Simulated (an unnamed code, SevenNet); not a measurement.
# Zinc-blende MgS (metastable phase): equilibrium lattice constant a by level of theory

No measured value is used here.

```tsv
level (code)	value (Å)
SevenNet-0	5.697
LDA (unnamed code)	5.594
BLYP (unnamed code)	5.745
PBE (unnamed code)	5.697
RPBE (unnamed code)	5.755
PBE-D3(BJ) (unnamed code)	5.627
r²SCAN-D4 (unnamed code)	5.644
r²SCAN+rVV10 (unnamed code)	5.647
B3LYP (VWN-RPA form) (unnamed code)	5.701
r²SCAN0 (unnamed code)	5.645
r²SCANh (unnamed code)	5.655
Hartree–Fock (unnamed code)	5.735
```

Cutoffs and k meshes differ between the levels. The unnamed code's density-functional and Hartree–Fock values are scalar-relativistic unless marked +SOC, with PAW data made under PBE.

Machine-learned potentials (SevenNet-0) are trained on DFT data: a solid inside that data is no test of them.

The unnamed code is a quantum-chemistry and plane-wave program.
